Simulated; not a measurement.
A nudged elastic band was laid between two geometries of BH3S + H2 (7 atoms, charge 0, multiplicity 1).

These are results of RKS PBE-D4/def2-SVP, not measurements.

```json
{
  "movable images": "7",
  "climbing image": "yes",
  "spring": "5.0 eV/Å²",
  "optimiser": "quadratic models (default)",
  "start path": "through a guess of the saddle point",
  "force threshold": "0.05 eV/Å",
  "iteration limit": "60",
  "end points": "relaxed"
}
```

Initial state:

```xyz
7
Properties=species:S:1:pos:R:3
B 0.092 -0.276 -1.188
S 0.994 1.060 -0.439
H -1.088 -0.182 -1.443
H 0.741 -1.274 -1.417
H -0.174 -0.457 2.138
H -0.549 -0.845 2.686
H -0.016 1.973 -0.337
```

Final state:

```xyz
7
Properties=species:S:1:pos:R:3
B -0.359 -0.682 -0.398
S 0.741 0.915 0.039
H -0.927 -0.279 -1.408
H 0.530 -1.494 -0.632
H 1.242 0.648 1.284
H -1.070 -0.920 0.566
H -0.156 1.813 0.550
```

Task: What changes between the two ends?

Result: Bonds broken: H5–H6. Bonds formed: B1–H6, S2–H5. BH3S + H2 becomes BH5S.

Task: What energy profile does the band end with?

Result: The run converged. The highest image is number 5 of 0 to 8, 0.66 eV above the first end and 0.52 eV above the last; the last end lies 0.14 eV above the first. A vibrational analysis at the climbing image gives one clearly imaginary mode, 430i cm⁻¹: a first-order saddle point. The orbitals stay closed-shell, which can raise the energy where a bond breaks towards radicals; this wasn't checked here.

```json
{"image": "0", "path coordinate (Å)": "0.00", "energy (eV)": "0.00", "H5–H6 (Å)": "0.77", "B1–H6 (Å)": "3.97", "S2–H5 (Å)": "3.21"}
{"image": "1", "path coordinate (Å)": "0.68", "energy (eV)": "0.00", "H5–H6 (Å)": "0.77", "B1–H6 (Å)": "3.53", "S2–H5 (Å)": "3.33"}
{"image": "2", "path coordinate (Å)": "1.36", "energy (eV)": "0.02", "H5–H6 (Å)": "0.77", "B1–H6 (Å)": "2.90", "S2–H5 (Å)": "3.18"}
{"image": "3", "path coordinate (Å)": "2.04", "energy (eV)": "0.13", "H5–H6 (Å)": "0.77", "B1–H6 (Å)": "2.26", "S2–H5 (Å)": "2.74"}
{"image": "4", "path coordinate (Å)": "2.72", "energy (eV)": "0.37", "H5–H6 (Å)": "0.82", "B1–H6 (Å)": "1.60", "S2–H5 (Å)": "2.26"}
{"image": "5", "path coordinate (Å)": "3.40", "energy (eV)": "0.66", "H5–H6 (Å)": "1.23", "B1–H6 (Å)": "1.28", "S2–H5 (Å)": "1.56"}
{"image": "6", "path coordinate (Å)": "4.02", "energy (eV)": "0.50", "H5–H6 (Å)": "1.85", "B1–H6 (Å)": "1.23", "S2–H5 (Å)": "1.37"}
{"image": "7", "path coordinate (Å)": "4.64", "energy (eV)": "0.20", "H5–H6 (Å)": "2.52", "B1–H6 (Å)": "1.22", "S2–H5 (Å)": "1.36"}
{"image": "8", "path coordinate (Å)": "5.26", "energy (eV)": "0.14", "H5–H6 (Å)": "2.88", "B1–H6 (Å)": "1.22", "S2–H5 (Å)": "1.37"}
```

Task: What is the geometry of the highest image?

Result: 
```xyz
7
Properties=species:S:1:pos:R:3
B -0.171 -0.593 -0.297
S 1.006 1.094 -0.003
H -1.157 -0.289 -0.932
H 0.627 -1.430 -0.664
H 0.214 0.105 0.907
H -0.509 -0.885 0.902
H -0.010 1.999 0.087
```

Task: What are the harmonic wavenumbers there?

Result: 430i, 355, 531, 606, 840, 906, 1015, 1063, 1089, 1238, 1683, 2211, 2517, 2608, 2632 cm⁻¹.

The band took 11 iterations and roughly 80 core-seconds.

Run time: 83 s on 1 thread of Arm Neoverse V1 (shared host), peak memory 0.099 GiB.
